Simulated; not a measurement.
Structure relaxation of Re3W

Level of theory: DFT PBE, scalar-relativistic, plane waves, PAW. Cutoff 420 eV, Γ-centred k mesh, Gaussian smearing, no spin polarisation in the final step.

The start puts Re3W on the A15 structure type (Pm-3n, No. 223), with W in place of Si, Re in place of Cr, at a guessed volume.

```yaml
crystal:
  lattice:
    - [5.00982, 0.00000, 0.00000]
    - [0.00000, 5.00982, 0.00000]
    - [0.00000, 0.00000, 5.00982]
  atoms:
    - { symbol: Re, position: [0.00000, 0.50000, 0.25000] }
    - { symbol: Re, position: [0.00000, 0.50000, 0.75000] }
    - { symbol: Re, position: [0.25000, 0.00000, 0.50000] }
    - { symbol: Re, position: [0.75000, 0.00000, 0.50000] }
    - { symbol: Re, position: [0.50000, 0.75000, 0.00000] }
    - { symbol: Re, position: [0.50000, 0.25000, 0.00000] }
    - { symbol: W, position: [0.00000, 0.00000, 0.00000] }
    - { symbol: W, position: [0.50000, 0.50000, 0.50000] }
```

Cell and atoms relax at zero pressure; the relaxation can't lower the symmetry of the start. After a coarse first stage the cell is made exact in the group found at 0.06 Å.

The zero of energy is the elements' standard structures at the same level; no fitted shifts are applied.

Question: Which crystal results?

Answer: It keeps Pm-3n (No. 223). The result has the A15 structure. Conventional cell: a = 4.986 Å. Around Re lie 2 Re at 2.49 Å, 4 W at 2.79 Å and 8 Re at 3.05 Å; W has 12 Re at 2.79 Å.

```
Re W
1.0
     4.98631    0.00000    0.00000
     0.00000    4.98631    0.00000
     0.00000    0.00000    4.98631
Re W
6 2
Direct
  0.00000 0.50000 0.25000
  0.00000 0.50000 0.75000
  0.25000 0.00000 0.50000
  0.75000 0.00000 0.50000
  0.50000 0.75000 0.00000
  0.50000 0.25000 0.00000
  0.00000 0.00000 0.00000
  0.50000 0.50000 0.50000
```

Question: What are its volume, energy, density and gap?

Answer: The volume per atom is 15.50 Å³. The density is 19.89 g/cm³, the energy over the elements is 0.18 eV/atom and the gap on the 8×8×8 mesh is 0 eV (a metal).

The final run used a 8×8×8 mesh on its 8-atom cell and 0.10 eV smearing. The k mesh leaves about 4 meV/atom of noise in metals. Spin–orbit coupling is left out. Symmetry constrained the relaxation, so the result can be a saddle point.

Cost: 3 runs of about 1.8 core-minutes in all, on Arm Neoverse V1 (shared hosts).